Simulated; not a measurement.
The gradient vanishes at this geometry of Si2H6 (point group C2v).

```xyz
8

Si     0.2808     0.0000    -1.3470
Si     0.2808     0.0000     1.3470
H     -0.4841     1.2181    -1.8056
H     -0.4841    -1.2181    -1.8056
H     -0.4841     1.2181     1.8056
H     -0.4841    -1.2181     1.8056
H      1.3556     0.0000     0.0000
H     -0.7584     0.0000     0.0000
```
Charge 0, spin multiplicity 1.

### Question
Is this stationary point a minimum or a saddle point for PBE/def2-TZVP, restricted? Give the evidence from the Hessian.

### Answer
Saddle of order 2, 679i, 253i cm⁻¹. Vibrational wavenumbers (cm⁻¹): 679i, 253i, 239, 343, 580, 613 (the lowest ones). The lowest imaginary mode moves mainly H7. Stepping along the imaginary modes and relaxing lowers the energy by 69.5 kcal/mol: the atoms rearrange to a network that is three-dimensional, 7 bonds (2 Si with 4 neighbours), SMILES [SiH3][SiH3], and the point group is then D3d (minimum).
